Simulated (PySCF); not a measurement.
PySCF input for C2H, SMILES [C]#C, multiplicity 2, PBE/def2-TZVPD. The structure is a stationary point at B3LYP-D3(BJ)/def2-TZVPD. The isomer is the one that the SMILES or the coordinates give; other isomers of the formula were not compared.

```python
import numpy as np
from pyscf import gto, scf, dft, lo
from pyscf.data import radii
from pyscf.prop.polarizability import uks as pol

mol = gto.M(
    atom='''
    C     0.00000000    0.00000000    0.72809198
    C     0.00000000    0.00000000   -0.47203524
    H     0.00000000    0.00000000   -1.53634048
    ''',
    basis='def2-TZVPD',
    charge=0,
    spin=1,
    max_memory=1600,
    verbose=4,
)
mf = dft.UKS(mol, xc='pbe').density_fit(auxbasis='def2-universal-jkfit')
mf.grids.level = 3
mf.conv_tol = 1e-10
mf.max_cycle = 100
mf.kernel()
fine, coarse = mf.grids, dft.Grids(mol).set(level=1).build(with_non0tab=True)
for _ in range(3):  # follow internal instabilities
    mf.grids = coarse
    mo, _, stable, _ = mf.stability(return_status=True, nroots=4)
    mf.grids = fine
    if stable:
        break
    mf.kernel(mf.make_rdm1(mo, mf.mo_occ))
mf.analyze()

# [left out here: the lines that compute and print the populations, bond orders and multipoles]
```

Program output:

```
PySCF version 2.14.0

[INPUT] verbose = 4
[INPUT] num. atoms = 3
[INPUT] num. electrons = 13
[INPUT] charge = 0
[INPUT] spin (= nelec alpha-beta = 2S) = 1
[INPUT] symmetry False subgroup None
[INPUT] Mole.unit = angstrom
[INPUT] Symbol           X                Y                Z      unit          X                Y                Z       unit  Magmom
[INPUT]  1 C      0.000000000000   0.000000000000   0.728091980000 AA    0.000000000000   0.000000000000   1.375894435692 Bohr   0.0
[INPUT]  2 C      0.000000000000   0.000000000000  -0.472035240000 AA    0.000000000000   0.000000000000  -0.892017324743 Bohr   0.0
[INPUT]  3 H      0.000000000000   0.000000000000  -1.536340480000 AA    0.000000000000   0.000000000000  -2.903262741283 Bohr   0.0

nuclear repulsion = 20.2590049184296
number of shells = 31
number of NR pGTOs = 115
number of NR cGTOs = 83
basis = def2-TZVPD
ecp = {}


[settings echo left out]
init E= -76.6853657116159
  alpha nocc = 7  HOMO = -0.315117539642348  LUMO = -0.0419159495483853
  beta  nocc = 6  HOMO = -0.336269967314726  LUMO = -0.315117539642346

WARN: HOMO -0.315117539642348 >= LUMO -0.315117539642346

cycle= 1 E= -76.4835544518671  delta_E= 0.202  |g|= 0.314  |ddm|=  1.4
  alpha nocc = 7  HOMO = -0.231093074192775  LUMO = 0.0296379183187572

WARN: beta  nocc = 6  HOMO -0.208410211175506 >= LUMO -0.208410211175499


WARN: HOMO -0.208410211175506 >= LUMO -0.208410211175499

cycle= 2 E= -76.1941997113608  delta_E= 0.289  |g|= 0.719  |ddm|= 1.87
  alpha nocc = 7  HOMO = -0.265012206200924  LUMO = 0.00723201330959754
  beta  nocc = 6  HOMO = -0.250221437435548  LUMO = -0.198288956666698
  HOMO = -0.250221437436  LUMO = -0.198288956667  gap/eV = 1.41315
cycle= 3 E= -76.4751792220037  delta_E= -0.281  |g|= 0.313  |ddm|= 1.86
  alpha nocc = 7  HOMO = -0.290288156176154  LUMO = -0.00377022557254254
  beta  nocc = 6  HOMO = -0.273125978012999  LUMO = -0.236665658848754
  HOMO = -0.273125978013  LUMO = -0.236665658849  gap/eV = 0.99214
[...]
MO #36  energy= 0.718787443440499  | 0.724326078276397  occ= 0 | 0
MO #37  energy= 0.82077567910921   | 0.838128176609506  occ= 0 | 0
MO #38  energy= 0.820775702730843  | 0.838128188184666  occ= 0 | 0
MO #39  energy= 0.835404292452077  | 0.868731624581386  occ= 0 | 0
MO #40  energy= 0.974911382095649  | 0.989966178659033  occ= 0 | 0
MO #41  energy= 0.974911389533671  | 0.989966288818265  occ= 0 | 0
MO #42  energy= 1.10551608854114   | 1.15091232485424   occ= 0 | 0
MO #43  energy= 1.10551609559344   | 1.15091236812588   occ= 0 | 0
MO #44  energy= 1.12713296032677   | 1.18047964647731   occ= 0 | 0
MO #45  energy= 1.30814830120401   | 1.36420170061566   occ= 0 | 0
MO #46  energy= 1.36861139570232   | 1.37855984339916   occ= 0 | 0
MO #47  energy= 1.36861140269995   | 1.37855984464355   occ= 0 | 0
MO #48  energy= 1.63874143530809   | 1.66282194069545   occ= 0 | 0
MO #49  energy= 1.68924014601643   | 1.69522649273988   occ= 0 | 0
MO #50  energy= 1.71380998651493   | 1.72377449803994   occ= 0 | 0
MO #51  energy= 1.7138099992338    | 1.7237745071166    occ= 0 | 0
MO #52  energy= 1.86609948851545   | 1.90548798560156   occ= 0 | 0
MO #53  energy= 2.03360430978157   | 2.05649342002046   occ= 0 | 0
MO #54  energy= 2.10905578970041   | 2.11896194612441   occ= 0 | 0
MO #55  energy= 2.10905580531668   | 2.11896195348047   occ= 0 | 0
MO #56  energy= 2.4117264603749    | 2.43253642973411   occ= 0 | 0
MO #57  energy= 2.41172664108259   | 2.43253739361985   occ= 0 | 0
MO #58  energy= 2.4273166987192    | 2.43794011490636   occ= 0 | 0
MO #59  energy= 2.42731669871922   | 2.4379401149065    occ= 0 | 0
MO #60  energy= 2.62477079146861   | 2.63438406280402   occ= 0 | 0
MO #61  energy= 2.63615325156162   | 2.66198169140484   occ= 0 | 0
MO #62  energy= 2.6361532683445    | 2.66198169864114   occ= 0 | 0
MO #63  energy= 2.83842568589152   | 2.85265330921492   occ= 0 | 0
MO #64  energy= 2.83842568589155   | 2.85265330921519   occ= 0 | 0
MO #65  energy= 2.85721833425936   | 2.88084034910722   occ= 0 | 0
MO #66  energy= 2.94411183326865   | 2.9964594036206    occ= 0 | 0
MO #67  energy= 2.94411183712993   | 2.99646037163123   occ= 0 | 0
MO #68  energy= 2.97044205056588   | 3.01547073984488   occ= 0 | 0
MO #69  energy= 2.9704427034793    | 3.01547077128214   occ= 0 | 0
MO #70  energy= 3.06866486733078   | 3.09314980312699   occ= 0 | 0
MO #71  energy= 3.06866515896435   | 3.09315174404868   occ= 0 | 0
MO #72  energy= 3.19960512402367   | 3.28928458347308   occ= 0 | 0
MO #73  energy= 3.49041594927587   | 3.52065865627933   occ= 0 | 0
MO #74  energy= 3.49041620227206   | 3.52066078192951   occ= 0 | 0
MO #75  energy= 3.63520977964128   | 3.69763433353467   occ= 0 | 0
MO #76  energy= 3.63520979455757   | 3.69763437348384   occ= 0 | 0
MO #77  energy= 4.02455322705287   | 4.08060110533987   occ= 0 | 0
MO #78  energy= 4.56441378718326   | 4.59770436923319   occ= 0 | 0
MO #79  energy= 4.56441380526864   | 4.59770437903861   occ= 0 | 0
MO #80  energy= 4.58634854997958   | 4.63273529281425   occ= 0 | 0
MO #81  energy= 5.170856507251     | 5.19395659191081   occ= 0 | 0
MO #82  energy= 21.7637416032481   | 21.7856055683402   occ= 0 | 0
MO #83  energy= 22.4047796608713   | 22.4147863205259   occ= 0 | 0

To work with the spin densities directly, `use mulliken_meta_spin()` only printing them here.

 ** Mulliken spin pop alpha/beta on meta-lowdin orthogonal AOs **
 ** Mulliken Spin Density (per AO)  **
spin_pop of  0 C 1s       -0.00001
spin_pop of  0 C 2s        0.35143
spin_pop of  0 C 3s        0.00296
spin_pop of  0 C 4s       -0.00000
spin_pop of  0 C 5s        0.00003
spin_pop of  0 C 6s        0.00000
spin_pop of  0 C 2px       0.09924
spin_pop of  0 C 2py       0.09924
spin_pop of  0 C 2pz       0.60689
spin_pop of  0 C 3px       0.00003
spin_pop of  0 C 3py       0.00003
spin_pop of  0 C 3pz      -0.00001
spin_pop of  0 C 4px      -0.00019
spin_pop of  0 C 4py      -0.00019
spin_pop of  0 C 4pz       0.00053
spin_pop of  0 C 3dxy      0.00000
spin_pop of  0 C 3dyz     -0.00094
spin_pop of  0 C 3dz^2     0.00092
spin_pop of  0 C 3dxz     -0.00094
spin_pop of  0 C 3dx2-y2    0.00000
spin_pop of  0 C 4dxy      0.00000
spin_pop of  0 C 4dyz      0.00004
spin_pop of  0 C 4dz^2     0.00008
spin_pop of  0 C 4dxz      0.00004
spin_pop of  0 C 4dx2-y2    0.00000
spin_pop of  0 C 5dxy     -0.00000
spin_pop of  0 C 5dyz      0.00000
spin_pop of  0 C 5dz^2     0.00004
spin_pop of  0 C 5dxz      0.00000
spin_pop of  0 C 5dx2-y2   -0.00000
spin_pop of  0 C 4f-3     -0.00000
spin_pop of  0 C 4f-2      0.00000
spin_pop of  0 C 4f-1      0.00013
spin_pop of  0 C 4f+0      0.00046
spin_pop of  0 C 4f+1      0.00013
spin_pop of  0 C 4f+2      0.00000
spin_pop of  0 C 4f+3     -0.00000
spin_pop of  1 C 1s        0.00001
spin_pop of  1 C 2s       -0.00541
spin_pop of  1 C 3s        0.00140
spin_pop of  1 C 4s       -0.00004
spin_pop of  1 C 5s       -0.00001
spin_pop of  1 C 6s        0.00000
spin_pop of  1 C 2px      -0.09809
spin_pop of  1 C 2py      -0.09809
spin_pop of  1 C 2pz       0.01592
spin_pop of  1 C 3px       0.00005
spin_pop of  1 C 3py       0.00005
spin_pop of  1 C 3pz       0.00152
spin_pop of  1 C 4px       0.00005
spin_pop of  1 C 4py       0.00005
spin_pop of  1 C 4pz       0.00003
spin_pop of  1 C 3dxy      0.00000
spin_pop of  1 C 3dyz     -0.00006
spin_pop of  1 C 3dz^2     0.00062
spin_pop of  1 C 3dxz     -0.00006
spin_pop of  1 C 3dx2-y2    0.00000
spin_pop of  1 C 4dxy     -0.00000
spin_pop of  1 C 4dyz      0.00001
spin_pop of  1 C 4dz^2     0.00003
spin_pop of  1 C 4dxz      0.00001
spin_pop of  1 C 4dx2-y2   -0.00000
spin_pop of  1 C 5dxy      0.00000
spin_pop of  1 C 5dyz     -0.00004
spin_pop of  1 C 5dz^2    -0.00004
spin_pop of  1 C 5dxz     -0.00004
spin_pop of  1 C 5dx2-y2    0.00000
spin_pop of  1 C 4f-3     -0.00000
spin_pop of  1 C 4f-2      0.00000
spin_pop of  1 C 4f-1     -0.00011
spin_pop of  1 C 4f+0      0.00068
spin_pop of  1 C 4f+1     -0.00011
spin_pop of  1 C 4f+2      0.00000
spin_pop of  1 C 4f+3      0.00000
spin_pop of  2 H 1s        0.02140
spin_pop of  2 H 2s        0.00020
spin_pop of  2 H 3s        0.00004
spin_pop of  2 H 2px      -0.00010
spin_pop of  2 H 2py      -0.00010
spin_pop of  2 H 2pz       0.00002
spin_pop of  2 H 3px      -0.00002
spin_pop of  2 H 3py      -0.00002
spin_pop of  2 H 3pz       0.00031
 ** Mulliken Spin Density (per atom)  **
spin density of  0 C =      1.15991
spin density of  1 C =     -0.18165
spin density of  2 H =      0.02174
 ** Mulliken pop alpha/beta on meta-lowdin orthogonal AOs **
 ** Mulliken pop       alpha | beta **
pop of  0 C 1s        0.99992 | 0.99994
pop of  0 C 2s        0.73809 | 0.38665
pop of  0 C 3s        0.00469 | 0.00173
pop of  0 C 4s        0.00027 | 0.00027
pop of  0 C 5s        0.00014 | 0.00012
pop of  0 C 6s        0.00002 | 0.00002
pop of  0 C 2px       0.54139 | 0.44215
pop of  0 C 2py       0.54139 | 0.44215
pop of  0 C 2pz       0.73695 | 0.13006
pop of  0 C 3px       0.00010 | 0.00007
pop of  0 C 3py       0.00010 | 0.00007
pop of  0 C 3pz       0.00181 | 0.00182
pop of  0 C 4px       0.00017 | 0.00037
pop of  0 C 4py       0.00017 | 0.00037
pop of  0 C 4pz       0.00128 | 0.00075
pop of  0 C 3dxy      0.00000 | 0.00000
pop of  0 C 3dyz      0.00015 | 0.00109
pop of  0 C 3dz^2     0.00277 | 0.00185
pop of  0 C 3dxz      0.00015 | 0.00109
pop of  0 C 3dx2-y2    0.00000 | 0.00000
pop of  0 C 4dxy      0.00000 | 0.00000
pop of  0 C 4dyz      0.00009 | 0.00005
pop of  0 C 4dz^2     0.00027 | 0.00019
pop of  0 C 4dxz      0.00009 | 0.00005
pop of  0 C 4dx2-y2    0.00000 | 0.00000
pop of  0 C 5dxy      0.00000 | 0.00000
pop of  0 C 5dyz      0.00001 | 0.00001
pop of  0 C 5dz^2     0.00023 | 0.00020
pop of  0 C 5dxz      0.00001 | 0.00001
pop of  0 C 5dx2-y2    0.00000 | 0.00000
pop of  0 C 4f-3      0.00000 | 0.00000
pop of  0 C 4f-2      0.00000 | 0.00000
pop of  0 C 4f-1      0.00013 | 0.00000
pop of  0 C 4f+0      0.00077 | 0.00031
pop of  0 C 4f+1      0.00013 | 0.00000
pop of  0 C 4f+2      0.00000 | 0.00000
pop of  0 C 4f+3      0.00000 | 0.00000
pop of  1 C 1s        0.99993 | 0.99992
pop of  1 C 2s        0.50371 | 0.50912
pop of  1 C 3s        0.00423 | 0.00283
pop of  1 C 4s        0.00013 | 0.00017
pop of  1 C 5s        0.00005 | 0.00006
pop of  1 C 6s        0.00001 | 0.00001
pop of  1 C 2px       0.45703 | 0.55511
pop of  1 C 2py       0.45703 | 0.55511
pop of  1 C 2pz       0.57726 | 0.56134
pop of  1 C 3px       0.00006 | 0.00001
pop of  1 C 3py       0.00006 | 0.00001
pop of  1 C 3pz       0.00382 | 0.00230
pop of  1 C 4px       0.00018 | 0.00013
pop of  1 C 4py       0.00018 | 0.00013
pop of  1 C 4pz       0.00040 | 0.00038
pop of  1 C 3dxy      0.00000 | 0.00000
pop of  1 C 3dyz      0.00014 | 0.00020
pop of  1 C 3dz^2     0.00225 | 0.00162
pop of  1 C 3dxz      0.00014 | 0.00020
pop of  1 C 3dx2-y2    0.00000 | 0.00000
pop of  1 C 4dxy      0.00000 | 0.00000
pop of  1 C 4dyz      0.00025 | 0.00023
pop of  1 C 4dz^2     0.00016 | 0.00013
pop of  1 C 4dxz      0.00025 | 0.00023
pop of  1 C 4dx2-y2    0.00000 | 0.00000
pop of  1 C 5dxy      0.00000 | 0.00000
pop of  1 C 5dyz      0.00001 | 0.00005
pop of  1 C 5dz^2     0.00017 | 0.00020
pop of  1 C 5dxz      0.00001 | 0.00005
pop of  1 C 5dx2-y2    0.00000 | 0.00000
pop of  1 C 4f-3      0.00000 | 0.00000
pop of  1 C 4f-2      0.00000 | 0.00000
pop of  1 C 4f-1      0.00023 | 0.00034
pop of  1 C 4f+0      0.00210 | 0.00142
pop of  1 C 4f+1      0.00023 | 0.00034
pop of  1 C 4f+2      0.00000 | 0.00000
pop of  1 C 4f+3      0.00000 | 0.00000
pop of  2 H 1s        0.41173 | 0.39033
pop of  2 H 2s        0.00352 | 0.00332
pop of  2 H 3s        0.00206 | 0.00201
pop of  2 H 2px       0.00008 | 0.00018
pop of  2 H 2py       0.00008 | 0.00018
pop of  2 H 2pz       0.00050 | 0.00048
pop of  2 H 3px       0.00000 | 0.00002
pop of  2 H 3py       0.00000 | 0.00002
pop of  2 H 3pz       0.00077 | 0.00046
In total             7.00000 | 6.00000
 [note: PySCF takes these on meta-Lowdin orbitals]
 ** Mulliken atomic charges   ( Nelec_alpha | Nelec_beta ) **
charge of  0C =      0.01733  (     3.57129      2.41138 )
charge of  1C =     -0.20161  (     3.00998      3.19163 )
charge of  2H =      0.18428  (     0.41873      0.39699 )
Dipole moment(X, Y, Z, Debye):  0.00000,  0.00000, -0.77748
Mulliken charges [-0.0618 -0.1792  0.2409] spin [ 1.0884 -0.111   0.0226]
lowdin charges [ 0.0927 -0.0955  0.0028] spin [ 0.9431  0.0597 -0.0029]
meta_lowdin charges [ 0.0173 -0.2016  0.1843] spin [ 1.1599 -0.1817  0.0217]
bond order C1-C2: Mayer 2.912, Wiberg (Lowdin) 3.314
bond order C1-H3: Mayer 0.056, Wiberg (Lowdin) 0.358
bond order C2-H3: Mayer 0.910, Wiberg (Lowdin) 1.018
dipole / D [ 0.      0.     -0.7775] traceless quadrupole (Buckingham) / D A [[-2.2031  0.     -0.    ]
 [ 0.     -2.2031  0.    ]
 [-0.      0.      4.4061]]
ESP charges [ 0.1838 -0.5483  0.3645]
Isotropic polarizability 25.043142965
Polarizability anisotropy 3.67007446795
```

The calculation finished and met its thresholds.

Cost: roughly 20 core-seconds.
